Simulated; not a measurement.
The gradient vanishes at this geometry of CCl2.

```xyz
3

Cl    -1.3948    -0.3298    -0.0033
C     -0.0017     0.6522    -0.0066
Cl     1.3965    -0.3224     0.0099
```
Charge 0, spin multiplicity 1.

Minimum or saddle, according to CAM-B3LYP/def2-TZVP, unrestricted as run?

Minimum. Vibrational wavenumbers (cm⁻¹): 327, 726, 794. No other multiplicity that converged ends lower. At this point <S²> = 0.02.
